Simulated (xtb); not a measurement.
singlet oxygen (O2), singlet, geometry from GFN2-xTB. Base run: xtb with GFN1-xTB.

Input for xtb:
```
$ xtb mol.xyz --gfn 1 --chrg 0 --uhf 0 --json

# file mol.xyz
2

O     -0.00000000    -0.00000000    -0.60495136
O      0.00000000     0.00000000     0.60495136
```

Variants of this job, named by their change:

```tsv
change	ΔE vs base (kcal/mol)	SCF cycles
base	0.000	4
charge = 1; multiplicity = 2	470.3	4
charge = -1; multiplicity = 2	-167.6	5
charge = 0; multiplicity = 3	1.65	4
charge = 2; multiplicity = 1	1241.6	4
charge = 1; multiplicity = 4	598.5	4
```

All states are at the same geometry, so the differences are vertical. In GFN-xTB differences between charges lack an empirical shift and aren't ionisation energies, and spin states lack spin polarisation.
